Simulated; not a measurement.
fcc Rh, treated with PBEsol (PAW).

Numerical settings: plane-wave cutoff 520 eV, 18×18×18 k mesh, Fermi–Dirac smearing 0.1 eV, perturbation theory, force constants from a 6×6×6 q mesh, no spin polarisation, scalar-relativistic PAW data made under PBE.

Quasi-harmonic isothermal bulk modulus against temperature at zero pressure (zero-point motion included); the last value is withheld.

| T (K) | isothermal bulk modulus (GPa) |
|---|---|
| 300 | 283.1 |
| 400 | 278.6 |
| 500 | 274.1 |
| 600 | 269.4 |
| 700 | 264.6 |
| 800 | ? |

**Question.** Fit a straight line to the rows shown and predict the value at 800 K.

**Answer.** Means: 500 K and 273.96 GPa. Σ(T − T̄)(y − ȳ) = -4620.0 and Σ(T − T̄)² = 100000, so the slope is -0.0462 GPa/K. At 800 K: 273.96 + (-0.0462) × 300 = 260.1 GPa. The run gives 259.7 GPa.

Anharmonicity beyond the change of volume is left out.
